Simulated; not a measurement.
Pulling on the C1–O2 bond in CH4O (SMILES CO) (multiplicity 1 held, fragments rigid). Energies count from the point at 1.421 Å.
Geometry at that point (charge 0, multiplicity 1):
```xyz
6

C     -0.6298     0.1547     0.1504
O      0.6788    -0.2477    -0.2292
H     -0.7986     0.0500     1.2280
H     -1.3246    -0.5022    -0.3709
H     -0.8462     1.1881    -0.1429
H      1.3172     0.3169     0.2173
```

Signs of static correlation in cc-pVTZ, with CASSCF(4,3), from runs.

```
R (Å)  T1 of restricted CCSD  ⟨S²⟩ of UHF  largest double amplitude of restricted CCSD  weight of the CASSCF reference in MRCISD  CASSCF natural occupations
-----  ---------------------  -----------  -------------------------------------------  ----------------------------------------  --------------------------
1.137                  0.008        0.000                                        0.027                                     0.914              2.00 1.99 0.01
1.279                  0.008        0.000                                        0.024                                     0.912              2.00 1.99 0.01
1.421                  0.008        0.000                                        0.023                                     0.910              2.00 1.98 0.02
1.563                  0.010        0.000                                        0.027                                     0.909              2.00 1.96 0.04
1.705                  0.012        0.000                                            ?                                     0.908              2.00 1.94 0.06
1.918                  0.017        0.335                                        0.094                                     0.907              2.00 1.88 0.12
2.131                  0.024        0.722                                        0.181                                     0.907              2.00 1.78 0.22
2.486                  0.043        0.931                                        0.317                                     0.909              2.00 1.56 0.44
2.841                      ?        0.988                                        0.465                                     0.910              2.00 1.35 0.66
3.268                  0.083        1.007                                        0.628                                     0.910              2.00 1.18 0.82
3.836                  0.097        1.013                                        0.776                                     0.910              2.00 1.07 0.93
4.546                  0.101        1.014                                        0.860                                     0.910              2.00 1.02 0.98
```

Problem. Fill in the missing entries.

Solution. 
- 1.705, largest double amplitude of restricted CCSD: 0.034
- 2.841, T1 of restricted CCSD: 0.063

Doubts at one or more of the structures used: active orbitals that take no part (SC-NEVPT2 on CASSCF(4,3)/cc-pVTZ); a restricted determinant that unrestricted orbitals would lower (R-CCSD(T)/cc-pVTZ); other coupled-cluster roots lie near (R-CCSD(T)/cc-pVTZ); T1 above 0.05 (R-CCSD(T)/cc-pVTZ, U-CCSD(T)/cc-pVTZ); a spin-contaminated determinant (U-CCSD(T)/cc-pVTZ); the program's own flag: other amplitudes (U-CCSD(T)/cc-pVTZ).
